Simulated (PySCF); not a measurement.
A molecule has these computed properties:

| Quantity | Result |
|---|---|
| mean static polarisability (M06-2X/def2-TZVPD, PySCF; gas phase, geometry B3LYP-D3(BJ)/def2-TZVPD) | 44.9 bohr³ |
| mean static polarisability (PBE0/def2-TZVPD, PySCF; gas phase, geometry PBE0-D3(BJ)/def2-TZVPD) | 46.3 bohr³ |
| mean static polarisability (r2SCAN/def2-TZVPD, PySCF; gas phase, geometry B3LYP-D3(BJ)/def2-TZVPD) | 45.7 bohr³ |
| dipole moment (r2SCAN/def2-TZVPD, PySCF; gas phase, geometry B3LYP-D3(BJ)/def2-TZVPD) | 4.35 D |
| dipole moment (PBE0/def2-TZVPD, PySCF; gas phase, geometry PBE0-D3(BJ)/def2-TZVPD) | 4.36 D |
| mean static polarisability (PBE/def2-TZVPD, PySCF; gas phase, geometry PBE0-D3(BJ)/def2-TZVPD) | 44.0 bohr³ |
| dipole moment (M06-2X/def2-TZVPD, PySCF; gas phase, geometry PBE0-D3(BJ)/def2-TZVPD) | 5.01 D |
| mean static polarisability (M06-2X/def2-TZVPD, PySCF; gas phase, geometry PBE0-D3(BJ)/def2-TZVPD) | 44.4 bohr³ |
| dipole moment (M06-2X/def2-TZVPD, PySCF; gas phase, geometry B3LYP-D3(BJ)/def2-TZVPD) | 5.01 D |

**Question.** Identify it.
A. N2O (SMILES N#[N+][O-])
B. AlF2+ (SMILES [F][Al+][F])
C. AlO (SMILES [O]=[Al], multiplicity 2)
D. OSc (SMILES [O]=[Sc], multiplicity 2)

**Answer.** C, AlO (SMILES [O]=[Al], multiplicity 2). The others differ: AlF2+ (SMILES [F][Al+][F]) has mean static polarisability 14.9 bohr³ (PBE0/def2-TZVPD, PySCF; gas phase, geometry B3LYP-D3(BJ)/def2-TZVP) and mean static polarisability 16.5 bohr³ (PBE/def2-TZVPD, PySCF; gas phase, geometry B3LYP-D3(BJ)/def2-TZVP); N2O (SMILES N#[N+][O-]) has dipole moment 0.03 D (PBE0/def2-TZVPD, PySCF; gas phase, geometry PBE0-D3(BJ)/def2-TZVP) and mean static polarisability 19.0 bohr³ (PBE0/def2-TZVPD, PySCF; gas phase, geometry PBE0-D3(BJ)/def2-TZVP); OSc (SMILES [O]=[Sc], multiplicity 2) has mean static polarisability 112 bohr³ (PBE/def2-TZVPD, PySCF; gas phase, geometry B3LYP-D3(BJ)/def2-TZVPD) and mean static polarisability 112 bohr³ (r2SCAN/def2-TZVPD, PySCF; gas phase, geometry PBE-D3(BJ)/def2-TZVPD).
